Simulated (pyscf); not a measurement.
PySCF, gas phase, ωB97X-D3(BJ)/def2-SVP geometries.

Q: SiH₄ (SMILES [SiH4]) + SiH₃⁺ (SMILES [SiH3+]) → H₂Si⁺–SiH₃ (SMILES [SiH2+][SiH3]) + H₂ (SMILES [H][H])
Surface: singlet. Broken: H–Si, H–Si. Formed: Si–Si, H–H. Give ΔE‡ and ΔE from ωB97M-D3(BJ)/def2-TZVP, relative to the separated reactants.

A: ΔE‡ = -1.6 kcal/mol, ΔE = -7.7 kcal/mol. Zero-point energy shifts the barrier by +1.2 kcal/mol. Both hydrogens of the H₂ leave the same silicon, which also forms the Si–Si bond, with an imaginary mode of 1314i cm⁻¹. On the reactant side the descent ends in an adduct with a H–Si contact, 40.7 kcal/mol under the separated species and 35.3 kcal/mol under the saddle at ωB97X-D3(BJ)/def2-TZVP. On the product side the descent ends in a bound adduct, 14.1 kcal/mol under the separated species and 21.0 kcal/mol under the saddle at ωB97X-D3(BJ)/def2-TZVP. At ωB97M-D3(BJ) the saddle lies under the separated reactants, which points to a path from their complex (located at ωB97X-D3(BJ) alone). At ωB97X-D3(BJ)/def2-TZVP the barrier from the zero used here is -5.4 kcal/mol. This is the saddle that the search found; another between the same sides may lie lower.
